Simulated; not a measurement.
Diatomic Cl2, closed-shell singlet (the spin of the measured ground state).

D_e counts from the fitted minimum to each atom's lowest state at the same level, without counterpoise. The singlet is restricted.

Cores are frozen in the correlated methods. CBS(a, b) extrapolates the correlation energy as X⁻³ and adds the Hartree–Fock energy of set b.

The values were computed with Gaussian orbitals. Values without a source in brackets are computed.

PBE/def2-TZVPP gives 2.842 eV for the bond energy D_e.

Q: How do the other levels lie against it? Give each less PBE: r2SCAN/def2-TZVPP, B3LYP/def2-TZVPP, wB97M-V/def2-TZVPP, B2PLYP/def2-TZVPP, CCSD(T)/CBS(aug-cc-pV(Q+d)Z, aug-cc-pV(5+d)Z).

A: r2SCAN/def2-TZVPP -0.274; B3LYP/def2-TZVPP -0.445; wB97M-V/def2-TZVPP -0.221; B2PLYP/def2-TZVPP -0.461; CCSD(T)/CBS(aug-cc-pV(Q+d)Z, aug-cc-pV(5+d)Z) -0.249 eV. 0 of 5 lie above PBE; the widest gap is to B2PLYP/def2-TZVPP. Against measured D0 [from 0 K enthalpies of formation in NIST CCCBDB] plus the zero-point energy at CCSD(T)/CBS(aug-cc-pV(Q+d)Z, aug-cc-pV(5+d)Z); spin–orbit terms not removed, 2.514 eV, PBE is off by 0.328 eV.
